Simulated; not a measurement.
```yaml
crystal:
  periodic: [false, false, false]
  atoms:
    - {symbol: C, position_ang: [1.119093, -0.088223, 0.689720]}
    - {symbol: C, position_ang: [0.061698, -0.005033, 0.038131]}
    - {symbol: C, position_ang: [-2.178261, 0.172477, -1.342787]}
    - {symbol: C, position_ang: [-1.038262, 0.082484, -0.639444]}
    - {symbol: H, position_ang: [2.035742, -0.161706, 1.254380]}
basis:
  gaussian: {orbitals: def2-TZVP, initial_orbitals: start.molden}
total_charge: 1
hamiltonian: {xc: r2scan, dispersion: d4}
scf: {omitted_lower_state_checks: [starts]}
output: {orbitals: {seedname: orbitals}}
```

The file start.molden holds the orbitals of an earlier run on this structure, at another level or in another basis.

```sh
$ dft run in.yaml --threads 4 --pin off --events-out ev --progress --plain --max-ram 3916MiB
```

It prints (some lines left out):

```
Functional definition: r2SCAN
764 factors; their error is unknown
mean field evaluation 1: about -4145.0582 eV, gradient 4.5e0 eV
mean field evaluation 2: about -4145.0958 eV, gradient 4.7e-2 eV
mean field evaluation 4: about -4145.0747 eV, gradient 4.6e-4 eV
mean field evaluation 8: about -4145.0746 eV, gradient 2.4e-1 eV
mean field evaluation 16: about -4145.0747 eV, gradient 1.2e-5 eV
mean field evaluation 32: about -4145.0747 eV, gradient 1.9e-5 eV
Error: the lowest state found, at -4145.074727613 eV with a gradient of 1.06e-2 eV, was not shown to be a converged minimum: no further step was taken; its lowest curvature is 2.32e-4 eV
```

Question: Can the result of this run be used?

Answer: No. The run stopped with an error.

Timing: the r2SCAN-D4/def2-TZVP single point behind this (5 atoms in its input) lasted 16 s of wall time on 4 threads of Arm Neoverse V1. The host was shared with other jobs. The program was a development build.
